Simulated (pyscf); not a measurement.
Elementary routes open to F–C(F)(SiH₃)–O–SiH₃ (SMILES FC(F)([SiH3])O[SiH3]) + HF (SMILES F) in the gas phase (singlet surface):
A. F–SiH₃ (SMILES F[SiH3]) + F–CH(F)–O–SiH₃ (SMILES FC(F)O[SiH3]) (C–Si, F–H broken; F–Si, C–H formed)
B. HO–C(F)(F)–SiH₃ (SMILES OC(F)(F)[SiH3]) + F–SiH₃ (SMILES F[SiH3]) (O–Si, F–H broken; H–O, F–Si formed)

Optimised with ωB97X-D3(BJ)/def2-SVP in PySCF.

Problem. Rank the routes by free-energy barrier at 900 K, lowest first, for ωB97M-D3(BJ)/def2-TZVP energies (ideal gas, 1 atm, RRHO with modes under 100 cm⁻¹ raised to 100, one conformer, R ln 2 for chiral ones without a mode under 150 cm⁻¹).

Solution. B (53.2 kcal/mol), A (73.0 kcal/mol)

Route B is the fastest of these, ahead of the next by 19.8 kcal/mol. The most stable products are those of A (ΔG = -38.7 kcal/mol), whose barrier is 19.8 kcal/mol higher: the kinetic and the thermodynamic product differ. At 298 K B is still the fastest. A: On the reactant side the descent ends in a complex, 6.5 kcal/mol under the separated species and 50.1 kcal/mol under the saddle at ωB97X-D3(BJ)/def2-TZVP. B: On the reactant side the descent ends in a complex (not fully relaxed), 5.3 kcal/mol under the separated species and 27.0 kcal/mol under the saddle at ωB97X-D3(BJ)/def2-TZVP. Only these routes are compared; each barrier is that of the saddle found, and lower ones may exist.
